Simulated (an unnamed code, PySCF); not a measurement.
Species: sum formula AlOH, charge 0, multiplicity 1. SMILES: [OH][Al]
Geometry from a B3LYP-D3(BJ)/def2-TZVP (unnamed code) optimisation:
```xyz
3

Al     0.0000     0.0000    -0.7312
O      0.0000     0.0000     0.9503
H      0.0000     0.0000     1.9031
```


Property: enthalpy of formation at 298 K (from the atomisation energy, B3LYP-D3(BJ)/def2-TZVP harmonic zero-point and thermal terms from PySCF, and the atoms' enthalpies of formation in the G2/97 table; no spin-orbit terms, and no core term in the frozen-core levels), in kJ/mol. Cores are frozen in the correlated levels unless marked. UHF or UKS for open shells. No spin-orbit coupling. No relativistic terms. The coupled-cluster limit lacks core correlation, which all-electron functionals hold. CBS(X,Y): correlation extrapolated as X^-3; Hartree-Fock from the larger set (for Q and 5 zeta extrapolated as (X+1)exp(-9√X)).

```
level          program  enthalpy of formation at 298 K (kJ/mol)
-------------  -------  ---------------------------------------
HF/def2-TZVPD    PySCF                                    144.1
```

Question: What does CCSD(T)/CBS(cc-pV(Q+d)Z,cc-pV(5+d)Z) (unnamed code) give?

Answer: -184.2 kJ/mol, so HF/def2-TZVPD differs from it by 328.3 kJ/mol.
